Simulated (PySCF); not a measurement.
Gas-phase reaction: 4 Cl + 2 C₄H₆ (cyclic) ⇌ 2 t-C₂H₂Cl₂ + C₄H₈ (cyclic)

Method: PySCF energies plus ideal-gas RRHO corrections (1 bar). † marks an energy on the PBE0/def2-TZVP geometry and frequencies; other levels use their own. MP2 freezes the core. 6-31G* has spherical d functions here. Open shells (unrestricted): Cl (multiplicity 2, electronic degeneracy 6); the rest are closed-shell singlets. Spin-orbit splitting is ignored; it lowers the true energy and changes the entropy of Cl. MP2 isn't extrapolated to the basis-set limit; its ΔH°(298 K) is -704.1 kJ in def2-SVP and -804.4 kJ in def2-TZVPP. The harmonic model lacks anharmonicity and excited electronic states, which grow with temperature; levels with a mode under 35 cm⁻¹ are left out.

ΔH° and ΔS° at 298 K: BLYP/def2-TZVP† -752 kJ, -354 J/K; HF/6-31G* -427 kJ, -356 J/K; HF/def2-TZVP† -447 kJ, -354 J/K; MP2/def2-TZVPP† -804 kJ, -354 J/K.

### Question
With the heat capacities included, give log10 K (1 bar) at 500, 600, 800, 2000, 2500 K from BLYP/def2-TZVP†, HF/6-31G*, HF/def2-TZVP†, MP2/def2-TZVPP†.

### Answer
```tsv
T (K)	BLYP/def2-TZVP†	HF/6-31G*	HF/def2-TZVP†	MP2/def2-TZVPP†
500	60.0	26.0	28.2	65.5
600	46.9	18.5	20.4	51.5
800	30.5	9.2	10.6	33.9
2000	0.9	-7.7	-7.1	2.3
2500	-3.1	-10.0	-9.4	-2.0
```
